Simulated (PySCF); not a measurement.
Compound: C₃H₃N.
Bonds: C1–N2 (triple), N2–C3, C3–C4 (double). Hydrogens: H5 on C3; H6, H7 on C4.

Method: core-valence-separated Tamm–Dancoff BHandHLYP/aug-pcX-1 (pcseg-1 on H) in PySCF, non-relativistic, gas phase, PBE0-D3(BJ)/def2-SVP geometry.

Computed carbon K-edge spectrum, Gaussian lines of 0.8 eV full width, highest printed point 100; it ends one width below the last computed root. Absolute energies from this functional tend to lie a few eV below measured edges; no shift was applied.

(photon energy (eV), absorption): (281.2, 0), (281.4, 1), (281.6, 6), (281.8, 16), (282.0, 33), (282.2, 51), (282.4, 68), (282.6, 82), (282.8, 95), (283.0, 100), (283.2, 94), (283.4, 80), (283.6, 66), (283.8, 54), (284.0, 39), (284.2, 22), (284.4, 9), (284.6, 3), (284.8, 1), (285.0, 0), (285.2, 0), (285.4, 0), (285.6, 1), (285.8, 3), (286.0, 7), (286.2, 13), (286.4, 19), (286.6, 21), (286.8, 21), (287.0, 19), (287.2, 19), (287.4, 20), (287.6, 19), (287.8, 17)

Problem. Assign the maxima to core holes.

Solution. 3 maxima:
- 283.0 eV: C1 (isocyanide carbon), 283.20 eV, f = 0.082, 47 % of the height at the exact maximum; C1 (isocyanide carbon), 282.81 eV, f = 0.076, 1s→π*, 46 % of the height at the exact maximum
- 286.6 eV: C4 (terminal =CH2 carbon), 286.68 eV, f = 0.023, 74 % of the height at the exact maximum; C4 (terminal =CH2 carbon), 286.28 eV, f = 0.011, 19 % of the height at the exact maximum
- 287.5 eV: C3 (vinylic carbon bearing nitrogen), 287.34 eV, f = 0.017, 58 % of the height at the exact maximum; C4 (terminal =CH2 carbon), 287.83 eV, f = 0.009, 17 % of the height at the exact maximum; C4 (terminal =CH2 carbon), 287.66 eV, f = 0.006, 17 % of the height at the exact maximum

Further lines of some strength in the range: C4, 282.28 eV, f = 0.060; C3, 283.81 eV, f = 0.058.

Roots within 0.03 eV on the same or equivalent atoms count as one line; shares under 12 % aren't listed.

Vibrational structure and lifetime widths aren't in the curve. The ionisation threshold wasn't computed; near and above it a finite basis only mimics Rydberg series and continuum.

Cost: about 10 s of CPU time on one thread; the machine was shared, so the figure is rough.
